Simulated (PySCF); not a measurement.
Compound: thioacetone, C₃H₆S.
Z-matrix (Å and degrees, PBE0-D3(BJ)/def2-SVP geometry), rows numbered from 1:
```
C 
C   1  1.4977
C   2  1.4978  1  115.34
S   2  1.6269  1  122.36  3  -179.60
H   1  1.1037  2  110.25  3    55.41
H   1  1.1039  2  109.86  3   -61.32
H   1  1.0962  2  111.53  3   177.36
H   3  1.0963  2  111.51  1   174.49
H   3  1.1042  2  109.55  1   -64.77
H   3  1.1033  2  110.61  1    52.03
```

The closed-shell ground state was solved at several levels (PySCF, density fitting, gas phase, non-relativistic).

```json
{"level": "KT3/pcSseg-2", "basis functions": "235", "HOMO (eV)": "-5.19", "LUMO (eV)": "-2.85", "gap (eV)": "2.34", "dipole (D)": "2.83"}
{"level": "PBE0/pcSseg-1", "basis functions": "105", "HOMO (eV)": "-6.29", "LUMO (eV)": "-1.91", "gap (eV)": "4.38", "dipole (D)": "2.93"}
```

**Question.** What might CAM-B3LYP/def2-SVPD (135 basis functions) give for the same quantities?

**Answer.** HOMO -7.68 eV, LUMO -0.85 eV, gap 6.83 eV, dipole 2.99 D.

**Question.** Over all these levels, which gives the widest orbital gap and which the narrowest?

**Answer.** CAM-B3LYP/def2-SVPD (range-separated hybrid) has the widest, 6.83 eV, and KT3/pcSseg-2 (GGA) the narrowest, 2.34 eV. Functional and basis both differ between the two, so the spread mixes both effects.

**Question.** How far do the dipole and the HOMO energy spread over the levels?

**Answer.** The dipole runs from 2.83 to 2.99 D (mean 2.92 D) and the HOMO from -7.68 to -5.19 eV.

Wall time of the runs with 10 atoms in the input: PBE0/pcSseg-1 NMR shielding, 8.7 s; KT3/pcSseg-2 NMR shielding, 24 s; TDDFT CAM-B3LYP/def2-SVPD, 32 s. They ran on one thread of Arm Neoverse V2. This isn't a like-for-like benchmark. The hosts were shared, so the times are rough.
